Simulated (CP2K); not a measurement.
**P4 (SMILES P12P3P1P23): B3LYP/6-31G(d) (spherical functions)**

Aim: the vertical singlet–triplet gap of P4 at B3LYP/6-31G* (spherical functions), from 2 runs. 

Program for the calculation: CP2K 2026.2.

6 further runs of the same task are left out: 6 that didn't finish.

### Step 1. The system as given

P4: 4 atoms, total charge 0, spin state singlet. SMILES: `P12P3P1P23`. Geometry: relaxed at PBE0-D4/def2-TZVP.

Bond lengths: P1–P2 2.184 Å, P1–P3 2.184 Å, P2–P3 2.184 Å, P1–P4 2.184 Å, P2–P4 2.184 Å, P3–P4 2.184 Å. Some angles: P1–P2–P3 60.0°, P1–P2–P4 60.0°, P3–P2–P4 60.0°, P2–P1–P3 60.0°, P2–P1–P4 60.0°, P3–P1–P4 60.0°, P1–P3–P2 60.0°, P1–P3–P4 60.0°, P2–P3–P4 60.0°, P1–P4–P2 60.0°.

### Step 2. The energy at B3LYP/6-31G(d) (spherical functions)

Input file mol.inp:

```
&GLOBAL
 PROJECT_NAME mol
 RUN_TYPE ENERGY
 PRINT_LEVEL MEDIUM
&END GLOBAL
&FORCE_EVAL
 METHOD Quickstep
 &DFT
  BASIS_SET_FILE_NAME ./6_31gs.basis
  POTENTIAL_FILE_NAME POTENTIAL
  &QS
   METHOD GAPW
   EPS_DEFAULT 1.0E-10
  &END QS
  &MGRID
   CUTOFF 280
   REL_CUTOFF 50
   NGRIDS 4
  &END MGRID
  &POISSON
   PERIODIC NONE
   POISSON_SOLVER MULTIPOLE
  &END POISSON
  &SCF
   SCF_GUESS ATOMIC
   EPS_SCF 1.0E-07
   MAX_SCF 150
   ADDED_MOS 3
   &DIAGONALIZATION
    ALGORITHM STANDARD
   &END DIAGONALIZATION
   &MIXING
    METHOD DIRECT_P_MIXING
    ALPHA 0.4
   &END MIXING
  &END SCF
  &XC
   &XC_FUNCTIONAL
    &HYB_GGA_XC_B3LYP
    &END HYB_GGA_XC_B3LYP
   &END XC_FUNCTIONAL
   &HF
    FRACTION 0.2
    &SCREENING
     EPS_SCHWARZ 1.0E-10
    &END SCREENING
    &MEMORY
     MAX_MEMORY 1050
    &END MEMORY
   &END HF
  &END XC
  &PRINT
   &MOMENTS
    PERIODIC F
    REFERENCE COM
    MAX_MOMENT 1
   &END MOMENTS
   &MO ON
    ENERGIES T
    OCCUPATION_NUMBERS T
    NDIGITS 6
    &EACH
     QS_SCF 0
    &END EACH
    ADD_LAST NUMERIC
   &END MO
   &LOWDIN ON
   &END LOWDIN
   &HIRSHFELD OFF
   &END HIRSHFELD
  &END PRINT
 &END DFT
 &SUBSYS
  &CELL
   ABC 9 9.2 8.9
   PERIODIC NONE
  &END CELL
  &COORD
   P     -0.724800    -0.100000     1.119400
   P      1.294900     0.109800     0.315700
   P     -0.185000    -1.091700    -0.749800
   P     -0.385100     1.081900    -0.685200
  &END COORD
  &TOPOLOGY
   &CENTER_COORDINATES
   &END CENTER_COORDINATES
  &END TOPOLOGY
  &KIND P
   BASIS_SET 6-31Gs
   POTENTIAL ALL
   LEBEDEV_GRID 194
   RADIAL_GRID 100
  &END KIND
 &END SUBSYS
&END FORCE_EVAL
```

Launch:

```sh
$ OMP_NUM_THREADS=1 cp2k.psmp -i mol.inp -o mol.out
```

Standard output, shortened:

```text
CP2K| version string:                                       CP2K version 2026.2
[...]
 GLOBAL| Method name                                                        CP2K
[...]
 GLOBAL| Run type                                                         ENERGY
[...]
 DFT| Spin restricted Kohn-Sham (RKS) calculation                            RKS
 DFT| Multiplicity                                                             1
[...]
 DFT| Charge                                                                   0
[...]
 FUNCTIONAL| HYB_GGA_XC_B3LYP:
[...]
 QS| Method:                                                                GAPW
[...]
 QS| Density cutoff [a.u.]:                                                140.0
[...]
 QS| Relative density cutoff [a.u.]:                                        25.0
[...]
                             - Atoms:                                          4
[...]
                             - Spherical basis functions:                     72
[...]
 Number of electrons:                                                         60
[...]
     1 P_Mix/Diag. 0.40E+00    5.4     0.43899391     -1366.2871685713 -1.37E+03
[...]
    14 DIIS/Diag.  0.17E-07    1.3     0.00000004     -1365.4304313862  4.55E-13
  *** SCF run converged in    14 steps ***
[...]
  Overlap energy of the core charge distribution:               0.00000000376610
  Self energy of the core charge distribution:               -590.43095952672184
  Core Hamiltonian energy:                                   -774.71361107650932
  Hartree energy:                                              95.24012580094512
  Exchange-correlation energy:                                -21.08688671163220
  Hartree-Fock Exchange energy:                               -18.11785223270956
[...]
                     Mulliken Population Analysis
 #  Atom  Element  Kind  Atomic population                           Net charge
       1     P        1         14.999589                              0.000411
       2     P        1         15.001482                             -0.001482
       3     P        1         14.999542                              0.000458
       4     P        1         14.999386                              0.000614
 # Total charge                             60.000000                 -0.000000
[...]
  Dipole moment [Debye]
    X= -0.1788960E-01 Y=  0.5928939E-04 Z= -0.5938514E-02  Total=      0.0188496
 ENERGY| Total FORCE_EVAL ( QS ) energy [hartree]          -1365.430431386193277
[...]
```

Run time: 24 s. Hardware: 1 thread of Arm Neoverse V1, shared host; peak memory 0.48 GiB.

### Step 3. The triplet

Input file run.inp:

```
&global
    project_name run
    run_type ENERGY
    print_level MEDIUM
&end global

&force_eval
    method QUICKSTEP
    &dft
        basis_set_file_name ./6_31gs.basis
        potential_file_name POTENTIAL
        charge 0
        multiplicity 3
        unrestricted_kohn_sham T
        &qs
            method GAPW
            eps_default 1.0E-10
        &end qs
        &mgrid
            cutoff 280
            rel_cutoff 50
            ngrids 4
        &end mgrid
        &poisson
            periodic NONE
            poisson_solver MULTIPOLE
        &end poisson
        &scf
            scf_guess ATOMIC
            eps_scf 1.0E-06
            max_scf 40
            &ot ON
                minimizer DIIS
                preconditioner FULL_ALL
            &end ot
            &outer_scf
                eps_scf 1.0E-06
                max_scf 8
            &end outer_scf
        &end scf
        &xc
            &xc_functional
                &hyb_gga_xc_b3lyp
                &end hyb_gga_xc_b3lyp
            &end xc_functional
            &hf
                fraction 0.2
                &screening
                    eps_schwarz 1.0E-10
                    screen_on_initial_p F
                &end screening
                &interaction_potential
                    potential_type COULOMB
                &end interaction_potential
                &memory
                    max_memory 1050
                &end memory
            &end hf
        &end xc
        &print
            &moments
                periodic F
                reference COM
                max_moment 1
            &end moments
            &mo_cubes
                nlumo 5
                nhomo -1
                write_cube F
            &end mo_cubes
            &lowdin ON
            &end lowdin
            &hirshfeld OFF
            &end hirshfeld
        &end print
    &end dft
    &subsys
        &cell
            abc [angstrom] 9 9.2 8.9
            periodic NONE
        &end cell
        &coord
            P      3.490150     4.504900     5.384600
            P      5.509850     4.714700     4.580900
            P      4.029950     3.513200     3.515400
            P      3.829850     5.686800     3.580000
        &end coord
        &kind P
            basis_set 6-31Gs
            potential ALL
            lebedev_grid 194
            radial_grid 100
        &end kind
    &end subsys
&end force_eval
```

Launch:

```sh
$ OMP_NUM_THREADS=1 cp2k.psmp -i run.inp -o run.out
```

Standard output, shortened:

```text
CP2K| version string:                                       CP2K version 2026.2
[...]
 GLOBAL| Method name                                                        CP2K
[...]
 GLOBAL| Run type                                                         ENERGY
[...]
 DFT| Spin unrestricted (spin-polarized) Kohn-Sham calculation               UKS
 DFT| Multiplicity                                                             3
[...]
 DFT| Charge                                                                   0
[...]
 FUNCTIONAL| HYB_GGA_XC_B3LYP:
[...]
 QS| Method:                                                                GAPW
[...]
 QS| Density cutoff [a.u.]:                                                140.0
[...]
 QS| Relative density cutoff [a.u.]:                                        25.0
[...]
                             - Atoms:                                          4
[...]
                             - Spherical basis functions:                     72
[...]
 Number of electrons:                                                         31
[...]
     1 OT DIIS     0.15E+00    6.5     0.17200891     -1331.6404971524 -1.33E+03
[...]
    28 OT DIIS     0.15E+00    2.4     0.00000076     -1365.2545369729 -4.41E-09
  *** SCF run converged in    28 steps ***
[...]
  Overlap energy of the core charge distribution:               0.00000000376610
  Self energy of the core charge distribution:               -590.43095952672184
  Core Hamiltonian energy:                                   -774.48428369615260
  Hartree energy:                                              95.16245050390961
  Exchange-correlation energy:                                -21.10445221456742
  Hartree-Fock Exchange energy:                               -18.12491584909817
[...]
                     Mulliken Population Analysis
 #  Atom  Element  Kind  Atomic population (alpha,beta) Net charge  Spin moment
       1     P        1         7.554343     7.438556     0.007101     0.115787
       2     P        1         7.555504     7.439642     0.004854     0.115861
       3     P        1         7.945163     7.060934    -0.006097     0.884230
       4     P        1         7.944989     7.060868    -0.005858     0.884121
 # Total charge and spin       31.000000    29.000000    -0.000000     2.000000
[...]
 HOMO - LUMO gap [eV] :    1.788297
 ENERGY| Total FORCE_EVAL ( QS ) energy [hartree]          -1365.254536972882306
[...]
```

Wall time 2.9 min (1 thread of Arm Neoverse V1, shared host); peak memory 0.57 GiB.

### Step 4. What came out

Level: B3LYP/6-31G* (spherical functions).

| quantity | value |
| --- | --- |
| singlet: total energy | -1365.43043 Eh |
| singlet: dipole moment | 0.02 D |
| singlet: HOMO energy | -7.29 eV |
| singlet: LUMO energy | -0.70 eV |
| singlet: HOMO–LUMO gap | 6.59 eV |
| triplet: total energy | -1365.25454 Eh |
| triplet: dipole moment | 0.53 D |
| triplet: HOMO energy (highest over α and β) | -2.68 eV |
| triplet: ⟨S²⟩ | 2.006 |
| vertical energy of the triplet above the singlet | 4.786 eV |

**Reading.** At this shape the triplet lies 4.79 eV (110 kcal/mol) above the singlet.
